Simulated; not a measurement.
Start from `C/C(C=O)=C\Cl` and change one atom or group (the configuration at the double bond changes too) to get `C/C(O)=C/Cl`.

PBE0-D4/def2-TZVP geometries, multiplicity 1. Each molecule was computed in one conformer, which needn't be the lowest.

| property | `C/C(C=O)=C\Cl` |
| --- | --- |
| HOMO–LUMO gap (PBE/def2-TZVPP) / eV | 3.20 |
| size of the dipole moment (PBE/def2-TZVPP) / D | 2.08 |
| HOMO energy (PBE0/def2-TZVPP) / eV | -7.69 |
| size of the dipole moment (B3LYP/def2-TZVPP) / D | 2.12 |
| HOMO–LUMO gap (PBE0/def2-TZVPP) / eV | 5.82 |
| HOMO–LUMO gap (B3LYP/def2-TZVPP) / eV | 5.36 |

Task: Give the same properties after the change, and the shifts. (Estimate.)

Result: the program gave:
```
                                        property  `C/C(O)=C/Cl`  shift
             HOMO–LUMO gap (PBE/def2-TZVPP) / eV           4.98   1.78
  size of the dipole moment (PBE/def2-TZVPP) / D           1.07  -1.01
              HOMO energy (PBE0/def2-TZVPP) / eV          -6.54   1.15
size of the dipole moment (B3LYP/def2-TZVPP) / D           1.16  -0.96
            HOMO–LUMO gap (PBE0/def2-TZVPP) / eV           7.17   1.35
           HOMO–LUMO gap (B3LYP/def2-TZVPP) / eV           6.71   1.35
```

With PBE0 the HOMO rises by 1.15 eV and the LUMO rises by 2.49 eV, so the gap widens by about 1.34 eV. PBE moves the HOMO by 0.66 eV and ωB97M-V by 1.16 eV. Dipoles are sizes alone; their direction can turn.

B3LYP here is the variant with VWN-RPA as its local correlation; programs differ in this.

Positive LUMOs are unbound, so they and the gaps depend on the basis.

Wall times of runs on species here (10 to 11 atoms): PBE0-D4/def2-TZVPP single point (2 runs), 1.9 to 3.7 s each; B97M-V/def2-TZVPP single point, 4.4 s; wB97M-V/def2-TZVPP single point (2 runs), 6 to 13 s each; PBE0-D4/def2-TZVP relaxation (2 runs), 14 to 67 s each; PBE0-D4/def2-TZVP vibrational analysis, 89 s. They ran on 4 threads of Arm Neoverse V1 or Intel Xeon 6975P-C. The hosts were shared with other jobs. The program was a development build.
